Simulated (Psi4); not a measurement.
# BN (boron nitride) at UCCSD/CBS (density fitting, extrapolation ccsd/cc-pv[dt]z)

What is the vertical electron affinity of BN (boron nitride) at UCCSD/CBS (density fitting, extrapolation ccsd/cc-pv[dt]z)? 

Program for the calculation: Psi4 1.11.

4 further runs of the same task are left out: 1 that didn't finish, 3 set aside as unsound or not needed.

## Step 1: The system as given

BN: 2 atoms, total charge 0, spin state triplet. As SMILES, `B#N`. The shape is that of a GFN2-xTB optimisation.

Bond lengths: B1–N2 1.268 Å.

## Step 2: A single-point energy at UCCSD/CBS (density fitting, extrapolation ccsd/cc-pv[dt]z)

calc.dat

```
memory 1600 MB

molecule {
  0 3
  B      0.000000     0.000000     0.000000
  N      0.000000     0.000000     1.268430
  symmetry c1
}

set reference uhf
set scf_type disk_df

E = energy('ccsd/cc-pv[dt]z')
print_variables()
```

Command:

```
$ psi4 -n 1 calc.dat calc.out
```

calc.out:

```text
[...]
  Running in c1 symmetry.
[...]
  Nuclear repulsion =   14.601674805428758
[...]
  Multiplicity = 3
[...]
  Nalpha       = 7
  Nbeta        = 5
[...]
    Number of basis functions: 60
[...]
   @DF-UHF iter   1:   -78.94838935173509   -9.95421e-01   5.84292e-03 ADIIS/DIIS
[...]
      * MP2 total energy                      =  -79.254892132488891
[...]
      * CCSD total energy                     =  -79.273990928834380
[...]
   @DF-UHF iter  15:   -78.99658240136964   -8.66862e-13   3.01696e-09 DIIS
[...]
   @S^2 Observed:                2.032448029E+00
[...]
    Orbital Energies [Eh]
    ---------------------
    Alpha Occupied:
       1A    -15.596561     2A     -7.693069     3A     -1.152750
       4A     -0.586089     5A     -0.514901     6A     -0.491272
       7A     -0.441616
    Alpha Virtual:
       8A      0.106311     9A      0.139632    10A      0.244849
      11A      0.427050    12A      0.430034    13A      0.438173
      14A      0.766252    15A      0.831805    16A      0.831939
      17A      0.891731    18A      0.960907    19A      0.987399
      20A      1.062987    21A      1.116686    22A      1.452482
      23A      1.730349    24A      2.110782    25A      2.111586
[...]
  @DF-UHF Final Energy:   -78.99658240136964
   => Energetics <=
    Nuclear Repulsion Energy =             14.6016748054287575
    One-Electron Energy =                -135.4781215090623334
    Two-Electron Energy =                  41.8798643022639325
    Total Energy =                        -78.9965824013696363
  UHF NO Occupations:
  HONO-2 :    5  A 1.9849292
  HONO-1 :    6  A 1.0000000
[...]
 Multipole Moments:
 ------------------------------------------------------------------------------------
     Multipole            Electronic (a.u.)      Nuclear  (a.u.)        Total (a.u.)
 ------------------------------------------------------------------------------------
 L = 1.  Multiply by 2.5417464519 to convert [e a0] to [Debye]
 Dipole X            :         -0.0000000            0.0000000           -0.0000000
 Dipole Y            :          0.0000000            0.0000000            0.0000000
 Dipole Z            :         -1.6388668            0.6755930           -0.9632738
 Magnitude           :                                                    0.9632738
[...]
      * MP2 total energy                      =  -79.173064955184373
[...]
      * CCSD total energy                     =  -79.194300523458807
[...]
```

Run time: 12 s. Hardware: 1 thread of AMD EPYC 9R45 (Zen 5), shared host; peak memory 0.39 GiB.

## Step 3: The doublet anion

calc.py

```python
import psi4

psi4.set_memory(1600000000)
psi4.set_num_threads(1)
psi4.set_output_file('bn.out', False)

geom = psi4.geometry("""
-1 2
B      0.00000000     0.00000000     0.00000000
N      0.00000000     0.00000000     2.39698531
units au
symmetry c1
""")

options = {'reference': 'uhf', 'scf_type': 'disk_df'}
psi4.set_options(options)

E, wfn = psi4.energy('ccsd/cc-pv[dt]z', return_wfn=True)
print(f'total energy {E:.8f} hartree = {E * 27.211386:.5f} eV')
for k, v in sorted(psi4.core.scalar_variables().items()):
    print(f'{k:45s} {v:18.10f}')
```

Command:

```
$ python calc.py
```

bn.out:

```text
[...]
  Running in c1 symmetry.
[...]
  Nuclear repulsion =   14.601674801252747
[...]
  Multiplicity = 2
[...]
  Nalpha       = 7
  Nbeta        = 6
[...]
    Number of basis functions: 60
[...]
   @DF-UHF iter   1:   -78.78771586702916   -8.34748e-01   1.20675e-02 ADIIS/DIIS
[...]
      * MP2 total energy                      =  -79.347574556618326
[...]
      * CCSD total energy                     =  -79.375643664393237
[...]
   @DF-UHF iter  18:   -79.03873709081444   -2.34479e-12   9.42357e-10 DIIS
[...]
   @S^2 Observed:                1.184349174E+00
[...]
    Orbital Energies [Eh]
    ---------------------
    Alpha Occupied:
       1A    -15.232093     2A     -7.324288     3A     -0.722004
       4A     -0.257960     5A     -0.160860     6A     -0.079043
       7A     -0.079043
    Alpha Virtual:
       8A      0.451332     9A      0.451332    10A      0.484662
      11A      0.708675    12A      0.724927    13A      0.724927
      14A      1.080900    15A      1.139669    16A      1.139669
      17A      1.199167    18A      1.285272    19A      1.285272
      20A      1.465264    21A      1.465264    22A      1.779455
      23A      2.087729    24A      2.512804    25A      2.512804
[...]
  @DF-UHF Final Energy:   -79.03873709081444
   => Energetics <=
    Nuclear Repulsion Energy =             14.6016748012527469
    One-Electron Energy =                -139.5404120899463010
    Two-Electron Energy =                  45.9000001978791303
    Total Energy =                        -79.0387370908144362
  UHF NO Occupations:
  HONO-2 :    5  A 1.8857614
  HONO-1 :    6  A 1.8857614
[...]
 Multipole Moments:
 ------------------------------------------------------------------------------------
     Multipole            Electronic (a.u.)      Nuclear  (a.u.)        Total (a.u.)
 ------------------------------------------------------------------------------------
 L = 1.  Multiply by 2.5417464519 to convert [e a0] to [Debye]
 Dipole X            :          0.0000000            0.0000000            0.0000000
 Dipole Y            :         -0.0000000            0.0000000           -0.0000000
 Dipole Z            :         -0.9589847            0.6755930           -0.2833917
 Magnitude           :                                                    0.2833917
[...]
      * MP2 total energy                      =  -79.248999709805346
[...]
      * CCSD total energy                     =  -79.281873422033300
[...]
```

On the terminal:

```text
total energy -79.40435934 hartree = -2160.70267 eV
CBS CORRELATION ENERGY                             -0.3400517483
CBS NUMBER                                          2.0000000000
CBS REFERENCE ENERGY                              -79.0643075952
CBS TOTAL ENERGY                                  -79.4043593435
CURRENT CORRELATION ENERGY                         -0.3400517483
CURRENT ENERGY                                    -79.4043593435
CURRENT REFERENCE ENERGY                          -79.0643075952
NUCLEAR REPULSION ENERGY                           14.6016748013
```

Wall time 12 s (1 thread of AMD EPYC 9R45 (Zen 5), shared host); peak memory 0.37 GiB.

## Step 4: Summary of results

Level: UCCSD/CBS (density fitting, extrapolation ccsd/cc-pv[dt]z).

| quantity | value |
| --- | --- |
| triplet BN: total energy | -79.29964 Eh |
| triplet BN: correlation energy | -284.3 mEh |
| triplet BN: ⟨S²⟩ of the reference determinant | 2.032 |
| doublet anion: total energy | -79.40436 Eh |
| doublet anion: correlation energy | -340.1 mEh |
| doublet anion: ⟨S²⟩ of the reference determinant | 1.184 |
| vertical electron affinity (to the doublet anion) | 2.850 eV |

In words: At fixed nuclei the extra electron is bound by 2.85 eV (275 kJ/mol). ⟨S²⟩ (doublet anion) is 1.18 where a pure doublet has 0.75: the reference is spin-contaminated.
